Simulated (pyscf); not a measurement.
Four-centre exchange: H₂N–B(NH₂)–Cl (SMILES NB(N)Cl) + BH₃ (SMILES B) -> H₂N–BH–NH₂ (SMILES NBN) + H₂B–Cl (SMILES BCl)

Gas phase, singlet surface, charge 0. Bonds broken: B1–Cl2, B9–H10. Bonds formed: B1–H10, Cl2–B9. PySCF, gas phase, ωB97X-D3(BJ)/def2-SVP geometries.

Transition state (Å):

```xyz
12

B     -0.1785    -0.2302     0.8308
Cl     0.0797     1.6726     0.5142
N      1.0208    -0.9482     0.5834
N     -1.1664    -0.6413     1.7758
H      1.7618    -0.5597     0.0164
H      1.0062    -1.9603     0.6018
H     -2.0354    -0.1307     1.8640
H     -0.8406    -1.0211     2.6563
B     -1.1957     0.9010    -0.8487
H     -1.1062    -0.2951    -0.5212
H     -0.6863     1.0840    -1.9276
H     -2.2816     1.3612    -0.5852
```

One imaginary mode, 309i cm⁻¹; descent along it reached the two sides named, in the forms told below.

| bond | change | reactant side (Å) | saddle | product side |
|---|---|---|---|---|
| B1–Cl2 | breaks | 1.831 | 1.946 | 2.9 |
| B9–H10 | breaks | 1.213 | 1.243 | 1.464 |
| B1–H10 | forms | 3.3 | 1.641 | 1.256 |
| Cl2–B9 | forms | 2.212 | 2.020 | 1.815 |

Electronic energies relative to the separated reactants (kJ/mol):

```tsv
level	barrier	reaction energy	reverse barrier
ωB97X-D3(BJ)/def2-TZVP	16.3	-14.9	31.2
PBE/def2-TZVP	-3.1	-28.5	25.4
r²SCAN/def2-TZVP	3.4	-20.2	23.6
B3LYP-D3(BJ)/def2-TZVP	24.5	-19.9	44.4
PBE0-D3(BJ)/def2-TZVP	-1.4	-20.2	18.8
M06-2X/def2-TZVP	17.4	-17.2	34.6
ωB97M-D3(BJ)/def2-TZVP	16.3	-18.1	34.4
HF/def2-TZVP	103.7	-9.1	112.8
```

With ωB97M-D3(BJ)/def2-TZVP energies and thermal terms (ideal gas, 1 atm, RRHO with modes under 100 cm⁻¹ raised to 100, one conformer, R ln 2 for chiral ones without a mode under 150 cm⁻¹), in kJ/mol:

```csv
T (K),ΔH‡,ΔG‡,ΔH,ΔG
298,22.2,65.9,-13.5,-17.2
600,22.2,110.4,-15.5,-20.0
900,23.9,154.1,-16.4,-22.1
1200,26.1,197.2,-16.8,-23.9
```

On the reactant side the descent ends in an adduct with a B–Cl contact, 37.9 kJ/mol under the separated species and 54.2 kJ/mol under the saddle at ωB97X-D3(BJ)/def2-TZVP. On the product side it ends in a complex too, not in separate molecules: H10 still bridges the two boron atoms (1.256 Å to B1, 1.464 Å to B9), so the B9–H10 bond is only stretched there and breaks fully when the products part. At PBE, PBE0-D3(BJ) the saddle lies under the separated reactants, which points to a path from their complex (located at ωB97X-D3(BJ) alone). What is counted as formed (B–Cl) is already present as a longer contact in the reactant adduct; forming that adduct is a step of its own. This is the saddle that the search found; another between the same sides may lie lower.
